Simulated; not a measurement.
Species: C$_{5}$H$_{9}$B, charge 0, multiplicity 1. SMILES: C=CB(C)C=C
Geometry: optimised at B3LYP-D3(BJ)/def2-TZVP.

Wanted: enthalpy of formation at 298 K, in kcal/mol. Set-up: no dispersion term unless named; open shells spin-unrestricted; no spin-orbit coupling; non-relativistic; 6-31G* and kin with 6d, 5d where marked. First-principles rows: single points at B3LYP-D3(BJ) geometries, with unscaled harmonic terms from B3LYP/6-31G* at its own minima, enthalpies of formation by atomisation with measured atoms.

```json
[
 {"species": "C=CB(C)C=C", "coefficient": "+1", "E at B3LYP/6-31G*, Eh": "-220.76886", "E at PBE0/def2-TZVPD, Eh": "-220.55583", "H(298 K) - E, kcal/mol": "85.03"},
 {"species": "B atom", "coefficient": "-1", "E at B3LYP/6-31G*, Eh": "-24.65435", "E at PBE0/def2-TZVPD, Eh": "-24.61833", "H(298 K) - E, kcal/mol": "-"},
 {"species": "C atom", "coefficient": "-5", "E at B3LYP/6-31G*, Eh": "-37.84628", "E at PBE0/def2-TZVPD, Eh": "-37.80543", "H(298 K) - E, kcal/mol": "-"},
 {"species": "H atom", "coefficient": "-9", "E at B3LYP/6-31G*, Eh": "-0.50027", "E at PBE0/def2-TZVPD, Eh": "-0.50104", "H(298 K) - E, kcal/mol": "-"}
]
```

The atoms take no thermal term, since their enthalpies of formation at 0 K are used: the result is the sum of coefficient times E, plus the molecule's thermal term, plus number times (enthalpy of formation minus H(298) - H(0)) over the atoms. Measured values of the atoms (G2/97 table in ASE), kcal/mol:

```tsv
atom	number	enthalpy of formation of the gas at 0 K	H(298) - H(0) of the element's standard state
B	1	136.20	0.29
C	5	169.98	0.25
H	9	51.63	1.01
```

 1 Eh = 627.5095 kcal/mol.

Q: Compute it at each level from the table.

A: 
- B3LYP/6-31G*: the sum of coefficient times E is -2.38068 Eh, or -1493.90 kcal/mol; the thermal terms add 85.03; the atoms' measured terms add 1440.14. Result: 31.3 kcal/mol.
- PBE0/def2-TZVPD: the sum of coefficient times E is -2.40099 Eh, or -1506.64 kcal/mol; the thermal terms add 85.03; the atoms' measured terms add 1440.14. Result: 18.5 kcal/mol.
